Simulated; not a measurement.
Results of r²SCAN (plane waves, PAW) for CdAs2 (I4₁22, No. 98; cell taken from a computed entry).

Run with plane-wave cutoff 560 eV, 8×8×8 k mesh, Fermi–Dirac smearing 0.01 eV, scalar-relativistic PAW data made under PBE.

Cell (relaxed with PBEsol):

```yaml
crystal:
  lattice:
    - [-3.97588, 3.97588, 2.33227]
    - [3.97588, -3.97588, 2.33227]
    - [3.97588, 3.97588, -2.33227]
  atoms:
    - { symbol: Cd, position: [0.75000, 0.25000, 0.50000] }
    - { symbol: Cd, position: [0.00000, 0.00000, 0.00000] }
    - { symbol: As, position: [0.37500, 0.56636, 0.69136] }
    - { symbol: As, position: [0.31636, 0.12500, 0.69136] }
    - { symbol: As, position: [0.87500, 0.68364, 0.30864] }
    - { symbol: As, position: [0.43364, 0.62500, 0.30864] }
```

### Question
What does this level give for the band gap, smallest direct gap on the k points sampled and direct gap at Γ?

### Answer

- band gap: 0.68 eV
- smallest direct gap on the k points sampled: 1.20 eV
- direct gap at Γ: 1.59 eV

Note: cell and atoms aren't relaxed at this level (largest force component 0.13 eV/Å, pressure 1.4 GPa); this cell isn't known to be the ambient phase, and symmetry holds it in the calculation.

Spin–orbit coupling is not included.

Static lattice: no zero-point or thermal effects.

It cost about 3 core-minutes (a rough figure) of CPU time.

The program is a first-principles code.
